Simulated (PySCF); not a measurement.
# C5H8 (1-pentyne): the cost of one run

Programs: PySCF 2.14.0, with density-fitted response routines of our own. Each step states its level of theory. These are calculated values for one molecule in the gas phase, unless marked as measured. Atoms are numbered from 0 throughout.

## 1. The starting structure

13 atoms, charge 0, multiplicity 1; geometry from: MMFF94s.

Bonds of the start (Å): C0–C1 1.20, C1–C2 1.47, C2–C3 1.53, C3–C4 1.52, C0–H5 1.07, C2–H6 1.10, C2–H7 1.10, C3–H8 1.10, C3–H9 1.10, C4–H10 1.09, C4–H11 1.09, C4–H12 1.09.

## 2. Optimising the geometry at PBE0-D3(BJ)/def2-SVP

The job: settings as JSON, then the geometry in Å.

```
{"job": {"xc": "PBE0", "basis": "def2-SVP", "d3": "d3bj", "grid": 1, "kind": "geom"}, "charge": 0, "multiplicity": 1}
C      2.999930     0.040821    -0.348952
C      1.826748    -0.207987    -0.410262
C      0.391058    -0.515849    -0.488164
C     -0.421462     0.416838     0.407949
C     -1.908068     0.106255     0.334256
H      4.041027     0.261786    -0.294402
H      0.053102    -0.421409    -1.526781
H      0.224120    -1.557354    -0.189405
H     -0.085668     0.325766     1.448367
H     -0.256501     1.460405     0.112522
H     -2.111159    -0.919201     0.659096
H     -2.469793     0.785552     0.983065
H     -2.283333     0.224377    -0.687288
```

The run is started by

```
> OMP_NUM_THREADS=1 python probes_run.py task.json out
```

The driver reads the jobs from task.json and runs them one after another.

**Question.** How long does this first job take on 1 thread of Intel Xeon 6975P-C, shared host, and how much memory does it need?

About 10 s, with a peak of 0.44 GiB.
